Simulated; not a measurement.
# Molecular dynamics of BClFH

Input:

```yaml
crystal:
  periodic: [false, false, false]
  atoms:
    - { symbol: B, position_ang: [-0.424095, 0.0, 0.350585] }
    - { symbol: H, position_ang: [0.705158, -3.0e-06, 1.042494] }
    - { symbol: Cl, position_ang: [2.099798, 3.0e-06, 0.219304] }
    - { symbol: F, position_ang: [-0.957161, 0.0, -0.790383] }
basis:
  gaussian: { orbitals: def2-SVPD }
hamiltonian:
  xc: pbe0
  dispersion: d4
md:
  timestep: 0.5
  n_steps: 200
  ensemble: nve
  temperature: 300.0
  initial_velocities: maxwell_boltzmann
  seed: 7536
```

Command:

```bash
$ dft run input.yaml --threads 1 --pin off --max-ram 2048MiB --backend cpu --events-out ev --progress --plain --runs-dir out
```

It starts at the highest image of a converged band. Of that band: Neighbouring images differ by up to 2.0 eV, so the band resolves the path poorly. A vibrational analysis at the climbing image gives one clearly imaginary mode, 817i cm⁻¹: a first-order saddle point.

Output, in part (step lines, the closing report, with atoms numbered from 0):

```
md step     0: t =     0.00 fs  T =   300.0 K  F+E_penalty+E_count = -15917.04939642 eV  E_kin = 0.077556 eV  conserved = -15916.97184042 eV  (27 SCF iters)
md step     1: t =     0.50 fs  T =   298.5 K  F+E_penalty+E_count = -15917.04900070 eV  E_kin = 0.077162 eV  conserved = -15916.97183897 eV  (30 SCF iters)
md step     2: t =     1.00 fs  T =   295.1 K  F+E_penalty+E_count = -15917.04813537 eV  E_kin = 0.076301 eV  conserved = -15916.97183392 eV  (29 SCF iters)
md step     3: t =     1.50 fs  T =   290.3 K  F+E_penalty+E_count = -15917.04688726 eV  E_kin = 0.075061 eV  conserved = -15916.97182641 eV  (29 SCF iters)
md step     4: t =     2.00 fs  T =   284.6 K  F+E_penalty+E_count = -15917.04538487 eV  E_kin = 0.073567 eV  conserved = -15916.97181775 eV  (29 SCF iters)
md step     5: t =     2.50 fs  T =   278.4 K  F+E_penalty+E_count = -15917.04377811 eV  E_kin = 0.071969 eV  conserved = -15916.97180924 eV  (29 SCF iters)
md step     6: t =     3.00 fs  T =   272.4 K  F+E_penalty+E_count = -15917.04221818 eV  E_kin = 0.070416 eV  conserved = -15916.97180198 eV  (29 SCF iters)
md step     7: t =     3.50 fs  T =   267.1 K  F+E_penalty+E_count = -15917.04084027 eV  E_kin = 0.069044 eV  conserved = -15916.97179674 eV  (28 SCF iters)
[... lines left out ...]
Total energy: -15917.20765590 eV, -584.9465922835 hartree
Atom 0 at    -1.859094    -0.037173     0.234665 Å, force    -0.134551    -0.008456     0.168655 eV/Å
Atom 1 at     2.534410     0.476692     1.412393 Å, force    -0.018990    -0.389532    -0.976874 eV/Å
Atom 2 at     2.499363    -0.011185     0.181856 Å, force     0.019430     0.390744     0.987404 eV/Å
Atom 3 at    -0.983274     0.016735    -0.674175 Å, force     0.134112     0.007243    -0.179185 eV/Å
Dipole moment:     0.167712     0.100060     0.077764 e Å
```

The steps, from the saved trajectory:

```tsv
time (fs)	T (K)	potential energy less start (eV)	conserved less start (meV/atom)
0.0	300	0.000	0.00
3.0	272	0.007	0.01
6.0	261	0.010	0.01
9.0	300	0.000	0.01
12.0	399	-0.025	0.01
15.0	529	-0.059	-0.01
18.0	566	-0.069	0.01
21.0	677	-0.098	0.00
24.0	783	-0.125	-0.01
27.0	860	-0.145	0.00
30.0	930	-0.163	-0.01
33.0	937	-0.164	0.02
36.0	998	-0.181	-0.03
39.0	978	-0.175	0.00
42.0	972	-0.174	-0.01
45.0	957	-0.170	0.00
48.0	975	-0.175	-0.01
51.0	999	-0.181	-0.03
54.0	951	-0.168	0.02
57.0	986	-0.177	-0.03
60.0	945	-0.166	0.03
63.0	1001	-0.182	-0.06
66.0	909	-0.157	0.04
69.0	978	-0.176	-0.05
72.0	923	-0.161	0.04
75.0	989	-0.178	-0.04
78.0	922	-0.161	0.03
81.0	971	-0.174	-0.04
84.0	950	-0.168	0.00
87.0	948	-0.168	0.00
90.0	937	-0.165	-0.01
93.0	923	-0.161	0.01
96.0	973	-0.174	-0.04
99.0	918	-0.160	0.03
```

The run went to its last step. The conserved energy stayed within 0.057 meV per atom of its start (net change 0.032 meV per atom), so the integration is sound. The kinetic energy rose, since the run started high on the potential surface and went downhill. It ends in pieces (BF + ClH), so much of that is their flight and rotation, not heat. A run of 0.1 ps of so small a system gives no equilibrium averages. The orbitals stay closed-shell, which can raise the energy where a bond breaks towards radicals; this wasn't checked here.

Between its relaxed ends the band would form H2–Cl3 and break B1–H2, B1–Cl3. These pairs go: H2–Cl3 1.62 → 1.32 Å, B1–H2 1.32 → 4.58 Å, B1–Cl3 2.53 → 4.36 Å. In the last frame they stand as after the step (other bonds may differ from the relaxed reactants and products). It ends as BF + ClH. Pairs count as bonded within 1.25 times the sum of covalent radii (0.12 Å more for H–H).

Last frame:

```xyz
4
Properties=species:S:1:pos:R:3
B -1.859 -0.037 0.235
H 2.534 0.477 1.412
Cl 2.499 -0.011 0.182
F -0.983 0.017 -0.674
```

Time of the run: 4.8 min on 1 thread of Arm Neoverse V2 (shared host), peak memory 0.12 GiB.
